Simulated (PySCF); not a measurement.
PySCF input (PW6B95/def2-TZVPD):

```python
from pyscf import gto, scf, dft

mol = gto.M(
    atom='''
    F    -0.00000000   -0.00000000   -1.00770435
    Cl    0.00000000    0.00000000    0.53349054
    ''',
    basis='def2-tzvpd',
    charge=1,
    spin=1,
    symmetry='C2v',
    verbose=4,
)

mf = dft.UKS(mol, xc='pw6b95').density_fit(auxbasis='def2-universal-jkfit')
mf.grids.level = 3
mf.conv_tol = 1e-9
mf.max_cycle = 100
mf.max_memory = 1500
mf.kernel()
if not mf.converged:
    mf = mf.newton()
    mf.kernel(mf.make_rdm1())
mf.analyze()
```

End of the output:

```
Extra cycle  E= -560.012075582732  delta_E= -9.54e-10  |g|= 0.000113  |ddm|= 0.000188
converged SCF energy = -560.012075582732  <S^2> = 0.75338134  2S+1 = 2.0033785
**** SCF Summaries ****
Total Energy =                        -560.012075582732109
Nuclear Repulsion Energy =              52.533338772463743
One-electron Energy =                 -868.669122137735258
Two-electron Energy =                  256.123707782539384
Two-electron Coulomb Energy =          294.909874735067376
DFT Exchange-Correlation Energy =      -38.786166952527985
HOMO-LUMO gap [eV] =                     3.269722777944028
Wave-function symmetry = B2
alpha occupancy for each irrep:     A1   A2   B1   B2
                                     7    0    3    3
beta  occupancy for each irrep:     A1   A2   B1   B2
                                     7    0    3    2
**** MO energy ****
alpha MO #1 (A1 #1), energy= -102.452973643552 occ= 1
alpha MO #2 (A1 #2), energy= -25.3259874211138 occ= 1
alpha MO #3 (A1 #3), energy= -10.0780744889137 occ= 1
alpha MO #4 (B2 #1), energy= -7.81644615575896 occ= 1
alpha MO #5 (A1 #4), energy= -7.81348393875346 occ= 1
alpha MO #6 (B1 #1), energy= -7.79532406244114 occ= 1
alpha MO #7 (A1 #5), energy= -1.69286864214138 occ= 1
alpha MO #8 (A1 #6), energy= -1.25538249003314 occ= 1
alpha MO #9 (A1 #7), energy= -0.943310323782434 occ= 1
alpha MO #10 (B2 #2), energy= -0.923459934909783 occ= 1
alpha MO #11 (B1 #2), energy= -0.895274995569887 occ= 1
alpha MO #12 (B2 #3), energy= -0.753827508740942 occ= 1
alpha MO #13 (B1 #3), energy= -0.711101177444665 occ= 1
alpha MO #14 (A1 #8), energy= -0.436293156928429 occ= 0
alpha MO #15 (A1 #9), energy= -0.176835010059683 occ= 0
alpha MO #16 (B2 #4), energy= -0.130978728059912 occ= 0
alpha MO #17 (A1 #10), energy= -0.112033635554484 occ= 0
alpha MO #18 (B1 #4), energy= -0.107510768974841 occ= 0
alpha MO #19 (A2 #1), energy= -0.105219326986516 occ= 0
alpha MO #20 (A1 #11), energy= -0.104409942888985 occ= 0
alpha MO #21 (B2 #5), energy= -0.0767561215036991 occ= 0
alpha MO #22 (A1 #12), energy= -0.0616427423338705 occ= 0
alpha MO #23 (B1 #5), energy= -0.0612960713525386 occ= 0
alpha MO #24 (B2 #6), energy= -0.0103357894920606 occ= 0
alpha MO #25 (B1 #6), energy= 0.0249556511210116 occ= 0
alpha MO #26 (A1 #13), energy= 0.0706439273959347 occ= 0
alpha MO #27 (A1 #14), energy= 0.0790466001475028 occ= 0
alpha MO #28 (B2 #7), energy= 0.182517291424231 occ= 0
alpha MO #29 (B1 #7), energy= 0.208978032010293 occ= 0
alpha MO #30 (A1 #15), energy= 0.224272421250871 occ= 0
alpha MO #31 (A2 #2), energy= 0.226339998607464 occ= 0
alpha MO #32 (A1 #16), energy= 0.236119836503614 occ= 0
alpha MO #33 (B2 #8), energy= 0.242224721300536 occ= 0
alpha MO #34 (B1 #8), energy= 0.25939033714938 occ= 0
alpha MO #35 (A2 #3), energy= 0.283362072491081 occ= 0
alpha MO #36 (A1 #17), energy= 0.28349041962949 occ= 0
alpha MO #37 (A1 #18), energy= 0.323441663649502 occ= 0
alpha MO #38 (B2 #9), energy= 0.415040798760327 occ= 0
alpha MO #39 (B1 #9), energy= 0.424394521026203 occ= 0
alpha MO #40 (A1 #19), energy= 0.461564118249541 occ= 0
alpha MO #41 (B2 #10), energy= 0.627886434814956 occ= 0
alpha MO #42 (B1 #10), energy= 0.642083597429346 occ= 0
alpha MO #43 (A1 #20), energy= 0.654225631491919 occ= 0
alpha MO #44 (A1 #21), energy= 0.764479346770017 occ= 0
alpha MO #45 (A1 #22), energy= 0.98058631126414 occ= 0
alpha MO #46 (A1 #23), energy= 1.47619953140068 occ= 0
alpha MO #47 (A2 #4), energy= 1.47984250591234 occ= 0
alpha MO #48 (B2 #11), energy= 1.48783731501456 occ= 0
alpha MO #49 (A1 #24), energy= 1.50557320273637 occ= 0
alpha MO #50 (B1 #11), energy= 1.51249195226155 occ= 0
alpha MO #51 (B2 #12), energy= 1.62605751919775 occ= 0
alpha MO #52 (B1 #12), energy= 1.64516195184029 occ= 0
alpha MO #53 (A1 #25), energy= 1.6502854910265 occ= 0
alpha MO #54 (A2 #5), energy= 1.65036597270205 occ= 0
alpha MO #55 (B2 #13), energy= 1.65076123042159 occ= 0
alpha MO #56 (B1 #13), energy= 1.65306367799669 occ= 0
alpha MO #57 (B2 #14), energy= 1.83801584492962 occ= 0
alpha MO #58 (B1 #14), energy= 1.87566669539582 occ= 0
alpha MO #59 (A1 #26), energy= 1.93012510162154 occ= 0
alpha MO #60 (A2 #6), energy= 1.93067616378314 occ= 0
alpha MO #61 (A1 #27), energy= 1.99462399955986 occ= 0
alpha MO #62 (A1 #28), energy= 2.20980817606665 occ= 0
alpha MO #63 (B2 #15), energy= 2.39232816254104 occ= 0
alpha MO #64 (B1 #15), energy= 2.4141077784642 occ= 0
alpha MO #65 (A1 #29), energy= 2.89433999722579 occ= 0
alpha MO #66 (B2 #16), energy= 3.03700154167235 occ= 0
alpha MO #67 (B1 #16), energy= 3.05752671302271 occ= 0
alpha MO #68 (A1 #30), energy= 3.58703654083541 occ= 0
alpha MO #69 (A1 #31), energy= 4.13139007156303 occ= 0
alpha MO #70 (A1 #32), energy= 6.47243506201433 occ= 0
alpha MO #71 (A2 #7), energy= 6.47282177062399 occ= 0
alpha MO #72 (B2 #17), energy= 6.47355831493207 occ= 0
alpha MO #73 (B1 #17), energy= 6.47357010372061 occ= 0
alpha MO #74 (B2 #18), energy= 6.64585838724767 occ= 0
alpha MO #75 (B1 #18), energy= 6.66205464640866 occ= 0
alpha MO #76 (A1 #33), energy= 6.68972935489839 occ= 0
alpha MO #77 (A1 #34), energy= 8.02465112948559 occ= 0
alpha MO #78 (A2 #8), energy= 8.02474168917943 occ= 0
alpha MO #79 (B2 #19), energy= 8.18149419553308 occ= 0
alpha MO #80 (B1 #19), energy= 8.20115495793545 occ= 0
alpha MO #81 (A1 #35), energy= 8.61813499907501 occ= 0
alpha MO #82 (B2 #20), energy= 10.2586208980334 occ= 0
alpha MO #83 (B1 #20), energy= 10.2899430153427 occ= 0
alpha MO #84 (A1 #36), energy= 10.765464464494 occ= 0
alpha MO #85 (A1 #37), energy= 24.5434774500053 occ= 0
alpha MO #86 (A1 #38), energy= 56.6785737217725 occ= 0
beta  MO #1 (A1 #1), energy= -102.445900215053 occ= 1
beta  MO #2 (A1 #2), energy= -25.3171527312466 occ= 1
beta  MO #3 (A1 #3), energy= -10.0723191505755 occ= 1
beta  MO #4 (A1 #4), energy= -7.80985086544641 occ= 1
beta  MO #5 (B2 #1), energy= -7.79426930303327 occ= 1
beta  MO #6 (B1 #1), energy= -7.79169555892872 occ= 1
beta  MO #7 (A1 #5), energy= -1.67326247116022 occ= 1
beta  MO #8 (A1 #6), energy= -1.21216998553801 occ= 1
beta  MO #9 (A1 #7), energy= -0.927293879428241 occ= 1
beta  MO #10 (B1 #2), energy= -0.886579049131845 occ= 1
beta  MO #11 (B2 #2), energy= -0.858133538426392 occ= 1
beta  MO #12 (B1 #3), energy= -0.696930550325273 occ= 1
beta  MO #13 (B2 #3), energy= -0.576770453535612 occ= 0
beta  MO #14 (A1 #8), energy= -0.419402180208891 occ= 0
beta  MO #15 (A1 #9), energy= -0.172140812866203 occ= 0
beta  MO #16 (B2 #4), energy= -0.114073067619929 occ= 0
```
